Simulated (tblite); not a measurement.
Species: C2H2NO2 (doublet state).
Geometry (GFN2-xTB, Å), atoms numbered from 1 in this order:
```xyz
7
C2H2NO2 angstrom
N      1.2071    1.1974    0.0409
C      1.1419   -0.0191    0.0007
O     -0.0210   -0.7884   -0.0306
C     -1.1360   -0.0661   -0.0114
O     -1.1879    1.1220    0.0290
H      2.0041   -0.6963   -0.0171
H     -2.0049   -0.7445   -0.0387
```

Level: GFN2-xTB in tblite, geometry and Hessian alike; calculated harmonic values, unscaled, isolated species. This tight-binding method is rough: wavenumbers can miss measured ones by several per cent, in bad cases by 10 to 20. One conformer, not necessarily the lowest. Open shells enter through the occupations alone, without spin polarisation, and single modes of such species can be off by tens of per cent.

Harmonic wavenumbers (cm⁻¹): 189.1, 213.0, 349.6, 523.8, 813.2, 824.8, 891.2, 919.1, 1039.8, 1174.5, 1292.9, 1768.9, 1786.5, 2830.3, 2840.1.

A = 10998, B = 6152, C = 3945 MHz; mass 72.009 u (most abundant isotopes); point group Cs, symmetry number 1; spin multiplicity 2.

**Question.** Zero-point energy?

**Answer.** Half the sum of the wavenumbers: 8728 cm⁻¹ = 104.42 kJ/mol.

**Question.** Give the ideal-gas entropy at 350 K and 1 bar in the rigid-rotor, harmonic-oscillator model (classical rotation).

**Answer.** Translation 165.53, rotation 104.94, vibration 35.54, spin (R ln 2) 5.76: S = 311.8 J/(mol K).

**Question.** And Cp and H(350 K) − H(0)?

**Answer.** Cp = 80.08 J/(mol K), of which vibrations give 46.83 (their classical limit is 15 R = 124.7); H(350 K) − H(0) = 19.14 kJ/mol without the zero-point energy, 7.50 from vibrations.

**Question.** Which modes carry the vibrational entropy at 350 K?

**Answer.** 189.1 cm⁻¹: 10.61; 213.0 cm⁻¹: 9.68; 349.6 cm⁻¹: 5.98; 523.8 cm⁻¹: 3.38; 813.2 cm⁻¹: 1.32; 824.8 cm⁻¹: 1.27 J/(mol K); the other 9 give 3.31 together.

**Question.** How do the functions run with temperature in this model?

**Answer.** 
```tsv
T (K)	S (J/(mol K))	Cp (J/(mol K))	H − H(0) (kJ/mol)	G − H(0) (kJ/mol)	ln q(vib)
150	257.9	51.1	6.01	-32.67	0.36
250	287.4	65.6	11.85	-59.99	0.99
298.15	299.5	72.8	15.18	-74.13	1.32
400	322.9	86.6	23.31	-105.85	2.07
600	362.2	107.0	42.82	-174.48	3.60
900	409.4	125.5	77.96	-290.50	5.82
```

q(vib) and H(0) count from the zero-point level.

Hindered rotation and anharmonicity are outside this model. Other conformers, if any are populated, would add a mixing term that is left out.

The GFN2-xTB harmonic vibrations run behind this (7 atoms in its input) needed 0.26 s (wall time) on one thread of Intel Xeon at 2.5 GHz, with a peak memory of 0.18 GiB. The host was shared, so the time is rough.
